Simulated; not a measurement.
Job for the program: R-CCSD(T)/cc-pVDZ on C2H6 (SMILES CC), a point of a torsion scan.

Input:
```yaml
crystal:
  periodic: [false, false, false]
  atoms:
    - {symbol: C, position_ang: [-0.75666843, 0.07778601, -0.00624423]}
    - {symbol: C, position_ang: [0.75997201, -0.04265958, -0.00456267]}
    - {symbol: H, position_ang: [-1.19053601, -0.56082617, -0.77251933]}
    - {symbol: H, position_ang: [-1.05902071, 1.10360948, -0.20484942]}
    - {symbol: H, position_ang: [-1.16545784, -0.21849362, 0.95726462]}
    - {symbol: H, position_ang: [1.16865345, 0.25364428, -0.96814436]}
    - {symbol: H, position_ang: [1.06245603, -1.06846700, 0.19415536]}
    - {symbol: H, position_ang: [1.19378338, 0.59606916, 0.76163645]}
basis:
  gaussian:
    orbitals: cc-pVDZ
magnetization: {spin_polarized: false}
correlation: {method: ccsd_t, electrons: outside_noble_gas}
scf: {lower_state_search: off}
```

It printed:

```
Functional definition: HF
[...]
these checks for a lower state are left out or cut short: stability, starts, cluster_reference, orbital_swaps, neighbouring_geometries, increment
integrals: 0.02 GiB planned
518 factors; integrals over basis functions are off by at most 1.1e-3 eV
mean field: 0.08 GiB planned
mean field evaluation 1: about -2154.6076 eV, gradient 2.3e1 eV
mean field evaluation 2: about -2154.6081 eV, gradient 2.3e1 eV
mean field evaluation 4: about -2156.0699 eV, gradient 2.1e0 eV
mean field evaluation 8: about -2156.0859 eV, gradient 4.2e-6 eV
mean field -2156.08593770 eV, -79.2346967629 hartree, gradient 1.4e-6 eV, S^2 0.000000; 0 other end points of the search recorded, 0 dependent functions left out
2 core orbitals not correlated
reference -2156.08593770 eV, -79.2346967629 hartree; 7, 7 occupied and 49, 49 virtual orbitals, 518 factors
second order -8.21100059 eV of doubles, -0.00000000 eV of singles
coupled cluster: 0.11 GiB planned
cycle   1  -8.94246542 eV  change   -7.3e-1 eV  update   5.4e-2
cycle   2  -9.19506920 eV  change   -2.5e-1 eV  update   1.6e-2
cycle   3  -9.21355439 eV  change   -1.8e-2 eV  update   3.8e-3
cycle   4  -9.21495057 eV  change   -1.4e-3 eV  update   1.0e-3
cycle   5  -9.21505460 eV  change   -1.0e-4 eV  update   2.2e-4
cycle   6  -9.21509710 eV  change   -4.2e-5 eV  update   5.9e-5
cycle   7  -9.21511080 eV  change   -1.4e-5 eV  update   1.2e-5
perturbative correction -0.22384424 eV, -0.0082261240 hartree
Total energy: -2165.52489274 eV, -79.5815719626 hartree
Checks for a lower state left out: stability, starts, cluster_reference, orbital_swaps, neighbouring_geometries, increment
```

The calculation finished and met its thresholds.

Cost: about 0.9 core-seconds (a rough figure).
